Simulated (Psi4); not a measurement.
**PBE/pcseg-2 (sweep point 10) run of P2H2 (phosphanylidenephosphane)**

Aim: the vertical ionisation energy of P2H2 (phosphanylidenephosphane) at PBE/pcseg-2 (sweep point 10), from 2 runs. 

The results are computed with Psi4 1.11.

### 1 Starting point

P2H2: 4 atoms, total charge 0, spin state singlet. SMILES: `[H]/P=P/[H]`. The shape is that of a GFN2-xTB optimisation.

Bond lengths: P1–P2 2.016 Å, P1–H3 1.403 Å, P2–H4 1.403 Å. Angles: P1–P2–H4 94.8°, P2–P1–H3 94.8°.

### 2 The energy at PBE/pcseg-2 (sweep point 10)

File h2p2.inp:

```
memory 1600 mb

molecule {
  0 1
  P     -0.024370    -1.003630     0.088350
  P      0.024420     1.003540    -0.088260
  H      1.037260    -1.067570     1.003320
  H     -1.037310     1.067660    -1.003410
  symmetry c1
}

set {
  puream true
  scf_type pk
  dft_radial_points 99
  dft_spherical_points 590
}

energy("pbe/pcseg-2")
```

On the command line:

```console
$ psi4 h2p2.inp h2p2.out -n 1
```

h2p2.out:

```text
[...]
  Running in c1 symmetry.
[...]
  Nuclear repulsion =   76.759456495580409
[...]
  Multiplicity = 1
[...]
  Nalpha       = 16
  Nbeta        = 16
[...]
    Number of basis functions: 96
[...]
   @RKS iter   1:  -683.48974204411650   -1.28525e-01   4.72146e-03 ADIIS/DIIS
[...]
   @RKS iter   8:  -683.59858161038380   -1.62577e-08   1.68731e-07 DIIS
[...]
    Orbital Energies [Eh]
    ---------------------
    Doubly Occupied:
       1A    -76.297237     2A    -76.297224     3A     -6.317290
       4A     -6.317097     5A     -4.534710     6A     -4.534620
       7A     -4.532126     8A     -4.531697     9A     -4.529009
      10A     -4.528449    11A     -0.634613    12A     -0.498880
      13A     -0.327754    14A     -0.326268    15A     -0.256503
      16A     -0.231916
[...]
  @RKS Final Energy:  -683.59858161038380
   => Energetics <=
    Nuclear Repulsion Energy =             76.7594564955804088
    One-Electron Energy =               -1098.1251214011153934
    Two-Electron Energy =                 384.6476430441877028
    DFT Exchange-Correlation Energy =     -46.8805597490364505
    Empirical Dispersion Energy =           0.0000000000000000
    VV10 Nonlocal Energy =                  0.0000000000000000
    Total Energy =                       -683.5985816103838033
[...]
 Multipole Moments:
 ------------------------------------------------------------------------------------
     Multipole            Electronic (a.u.)      Nuclear  (a.u.)        Total (a.u.)
 ------------------------------------------------------------------------------------
 L = 1.  Multiply by 2.5417464519 to convert [e a0] to [Debye]
 Dipole X            :          0.0001533           -0.0000937            0.0000596
 Dipole Y            :         -0.0002009            0.0001686           -0.0000323
 Dipole Z            :          0.0002220           -0.0001686            0.0000534
 Magnitude           :                                                    0.0000862
[...]
```

Wall time 12 s (1 thread of AMD EPYC 7R43 (Zen 3), shared host); peak memory 0.64 GiB.

### 3 The doublet cation at the same level

File calc.dat:

```
memory 1600 mb

molecule mol {
  1 2
  P     -0.024370    -1.003630     0.088350
  P      0.024420     1.003540    -0.088260
  H      1.037260    -1.067570     1.003320
  H     -1.037310     1.067660    -1.003410
  symmetry c1
}

set reference uks
set puream true
set scf_type pk
set dft_radial_points 99
set dft_spherical_points 590
set maxiter 150

e_tot, wfn = energy("pbe/pcseg-2", return_wfn=True)
print_variables()
```

On the command line:

```console
$ psi4 calc.dat calc.out -n 1
```

calc.out:

```text
[...]
  Running in c1 symmetry.
[...]
  Nuclear repulsion =   76.759456495580409
[...]
  Multiplicity = 2
[...]
  Nalpha       = 16
  Nbeta        = 15
[...]
    Number of basis functions: 96
[...]
   @UKS iter   1:  -683.19792242681899    1.63295e-01   3.58021e-03 ADIIS/DIIS
[...]
   @UKS iter   9:  -683.24791742528964   -1.68807e-08   1.60371e-07 DIIS
[...]
   @S^2 Observed:                7.550314109E-01
[...]
    Orbital Energies [Eh]
    ---------------------
    Alpha Occupied:
       1A    -76.586205     2A    -76.586190     3A     -6.602823
       4A     -6.602634     5A     -4.820724     6A     -4.819889
       7A     -4.818644     8A     -4.818555     9A     -4.815240
      10A     -4.815092    11A     -0.899689    12A     -0.762664
      13A     -0.596469    14A     -0.580816    15A     -0.512121
      16A     -0.504314
    Alpha Virtual:
      17A     -0.387824    18A     -0.255559    19A     -0.242717
      20A     -0.196491    21A     -0.096964    22A     -0.076341
      23A     -0.074440    24A     -0.036905    25A     -0.035867
[...]
  @UKS Final Energy:  -683.24791742528964
   => Energetics <=
    Nuclear Repulsion Energy =             76.7594564955804088
    One-Electron Energy =               -1089.3412058667013298
    Two-Electron Energy =                 375.9184723376862394
    DFT Exchange-Correlation Energy =     -46.5846403918549754
    Empirical Dispersion Energy =           0.0000000000000000
    VV10 Nonlocal Energy =                  0.0000000000000000
    Total Energy =                       -683.2479174252896428
[...]
 Multipole Moments:
 ------------------------------------------------------------------------------------
     Multipole            Electronic (a.u.)      Nuclear  (a.u.)        Total (a.u.)
 ------------------------------------------------------------------------------------
 L = 1.  Multiply by 2.5417464519 to convert [e a0] to [Debye]
 Dipole X            :          0.0000667           -0.0000937           -0.0000270
 Dipole Y            :         -0.0000980            0.0001686            0.0000706
 Dipole Z            :          0.0000966           -0.0001686           -0.0000721
 Magnitude           :                                                    0.0001045
[...]
```

Run time: 18 s. Hardware: 1 thread of AMD EPYC 7R43 (Zen 3), shared host; peak memory 0.64 GiB.

### 4 What came out

At PBE/pcseg-2 (sweep point 10):

| quantity | value |
| --- | --- |
| singlet P2H2: total energy | -683.59858 Eh |
| singlet P2H2: dipole moment | 0.00 D |
| singlet P2H2: HOMO energy | -6.31 eV |
| singlet P2H2: LUMO energy | -3.73 eV |
| singlet P2H2: HOMO–LUMO gap | 2.58 eV |
| doublet cation: total energy | -683.24792 Eh |
| doublet cation: HOMO energy (highest over α and β) | -13.57 eV |
| doublet cation: LUMO energy (lowest over α and β) | -12.76 eV |
| doublet cation: ⟨S²⟩ | 0.755 |
| vertical ionisation energy (to the doublet cation) | 9.542 eV |

What this shows: Removing an electron at fixed nuclei costs 9.54 eV (220 kcal/mol). −ε(HOMO) before ionisation, 6.31 eV, is 3.23 eV below this ionisation energy.
